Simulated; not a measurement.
## Telling isomers of CH5BN apart by their spectra

These gas-phase data were calculated for one isomer of CH5BN at PBE0-D3(BJ)/pcseg-1 (harmonic, unscaled wavenumbers; equilibrium rotational constants with average atomic masses):

| Quantity | Value |
| --- | --- |
| rotational constants | 54.48, 10.37, 8.714 GHz |
| all wavenumbers above 1500 cm⁻¹ | 3601, 3344, 3212, 2718, 2620, 1524 |

Candidates:

(1) `BN[CH2]`, a doublet
(2) `C[B]N`, a doublet
(3) `[CH2]BN`, a doublet

Question: Assign the data to one candidate and say why.

Answer: Candidate (1). The band at 2718 cm⁻¹ lies where the B–H stretch is expected; (2) has no mode between 2350 and 2900 cm⁻¹. 2 modes lie between 2350 and 2900 cm⁻¹, one for each B–H bond, while (3) has 1.

The same quantities for all candidates:

```
     rotational constants (GHz)         wavenumbers above 1500 cm⁻¹  E above the lowest, PBE0-D3(BJ)/pcseg-1 (kcal/mol)
(1)         54.48, 10.37, 8.714  3601, 3344, 3212, 2718, 2620, 1524                                                13.4
(2)           63.39, 8.084, 7.5  3677, 3515, 3145, 3119, 3019, 1598                                                 6.2
(3)         48.91, 9.085, 7.662  3715, 3607, 3242, 3144, 2633, 1616                                                 0.0
```

Harmonic stretches to hydrogen usually lie a few per cent above observed fundamentals. Each candidate is one conformer. Open shells are spin-unrestricted. Programs: an electronic-structure code.

Run times: 6 timed runs behind this (inputs of 8 atoms) needed 17 to 79 s of wall time each (median 58 s), on one thread of Arm Neoverse V1. Launch command: `dft run input.yaml --threads 1 --pin off --max-ram 2610MiB --events-out events.jsonl --progress --plain --runs-dir runs`. The hosts were shared, so the times are rough. The program was a development build.
